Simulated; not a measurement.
C5H6O can be A, `Cc1ccco1`, or B, `CC(C)=C=C=O`.

Calculated with an electronic-structure code (gas phase, PBE0-D4/def2-TZVP geometries, no zero-point term in ΔE). CBS: MP2 limit from def2 TZ/QZ plus the TZ coupled-cluster correction, frozen cores. DFT in def2-TZVPP. B3LYP here is the variant with VWN-RPA as its local correlation; programs differ in this.

A:

```xyz
12

C     0.753   -1.228   -1.244
C     0.175   -0.274   -0.276
C    -1.090    0.140   -0.015
C    -0.996    1.087    1.049
C     0.317    1.176    1.353
O     1.042    0.355    0.556
H     1.281   -2.040   -0.736
H    -0.040   -1.662   -1.852
H     1.467   -0.736   -1.910
H    -1.983   -0.191   -0.521
H    -1.801    1.627    1.522
H     0.874    1.749    2.075
```

B:

Z-matrix (Å, degrees):
```
C
C 1 1.496
H 1 1.095 2 110.0
H 1 1.088 2 111.9 3 -121.7
H 1 1.095 2 110.0 3 116.7
C 2 1.493 1 115.5 3 -57.9
C 2 1.330 1 123.1 3 122.1
H 6 1.087 2 111.6 1 180.0
H 6 1.096 2 110.1 1 -58.4
H 6 1.095 2 110.1 1 58.4
C 7 1.285 2 149.5 1 -0.1
O 11 1.167 7 171.3 2 -179.9
```

(1) Which is lower in electronic energy at CCSD(T)/CBS, and by how much? (Best estimate.)

(2) Give E(B) − E(A) in kcal/mol with CCSD/def2-TZVPP, r2SCAN-D4, PBE0-D4, B3LYP, CCSD(T)/def2-TZVPP, B2PLYP, B3LYP-D4. (Estimate.)

Largest T1 diagnostic: 0.016.

Results:

(1) Computed: A, by 30.8 kcal/mol.

(2) The program gave: CCSD/def2-TZVPP 31.3, r2SCAN-D4 26.0, PBE0-D4 31.0, B3LYP 24.0, CCSD(T)/def2-TZVPP 29.8, B2PLYP 26.1, B3LYP-D4 25.1. None reverses the order clearly.

In def2-TZVPP, CCSD(T) changes the Hartree–Fock value by +0.9 kcal/mol (the triples alone add −1.5 kcal/mol) and MP2 changes it by +2.7 kcal/mol. The D4 term adds +1.1 kcal/mol with B3LYP and +0.5 kcal/mol with PBE0; it sums over pairs of atoms, weighted by their polarisabilities, and B3LYP, whose exchange is more repulsive, gets the larger term.

Wall times of runs on species here (12 atoms): PBE0-D4/def2-TZVPP single point (2 runs), 3.4 to 4 s each on 2 to 4 threads; B3LYP-D4/def2-TZVPP single point (2 runs), 6 to 6.5 s each on 2 to 4 threads; PBE0-D4/def2-TZVP relaxation (2 runs), 28 to 36 s each on 2 to 4 threads, plus one NVIDIA H100 GPU for one of the runs; CCSD(T)/def2-TZVPP single point (2 runs), 7 s to 4.5 min each on 2 to 4 threads, plus one NVIDIA H100 GPU for one of the runs. They ran on AMD EPYC 7R13 or Arm Neoverse V1. The hosts and some GPUs were shared, so the times are rough. The program was a development build.
